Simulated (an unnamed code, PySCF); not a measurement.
This PySCF input computes a PBE0/def2-TZVPD energy:

```python
from pyscf import gto, scf, dft

mol = gto.M(
    atom='''
    C    -0.11297246   -0.82618696   -0.93497238
    S    -0.00494597   -0.01071399    0.86956393
    C    -0.02158301    0.64831402   -0.84621075
    H     0.92219812   -1.19358984   -1.06328472
    H     0.88672315    1.20370038   -1.10909744
    H    -0.92245285    1.22855104   -1.05354184
    ''',
    basis='def2-tzvpd',
    charge=-1,
    spin=0,
    verbose=4,
)

mf = dft.RKS(mol, xc='pbe0').density_fit(auxbasis='def2-universal-jkfit')
mf.grids.level = 3
mf.conv_tol = 1e-9
mf.max_cycle = 100
mf.max_memory = 1500
mf.kernel()
if not mf.converged:
    mf = mf.newton()
    mf.kernel(mf.make_rdm1())
mf.analyze()
```

Write an input for the same energy in the unnamed code and say what it gives.


Unnamed-code input:
```yaml
crystal:
  periodic: [false, false, false]
  atoms:
    - {symbol: C, position_ang: [-0.11297246, -0.82618696, -0.93497238]}
    - {symbol: S, position_ang: [-0.00494597, -0.01071399, 0.86956393]}
    - {symbol: C, position_ang: [-0.02158301, 0.64831402, -0.84621075]}
    - {symbol: H, position_ang: [0.92219812, -1.19358984, -1.06328472]}
    - {symbol: H, position_ang: [0.88672315, 1.20370038, -1.10909744]}
    - {symbol: H, position_ang: [-0.92245285, 1.22855104, -1.05354184]}
basis:
  gaussian:
    orbitals: def2-TZVPD
hamiltonian:
  xc: {name: PBE0}
total_charge: -1
output: {forces: true}
```
It gives -475.94828 Eh, and PySCF -475.94831 Eh, a difference of 0.03 mEh, from the treatment of integrals and grids.

It need not be the lowest isomer of its formula. Whether it binds its extra electron was not tested at this geometry.
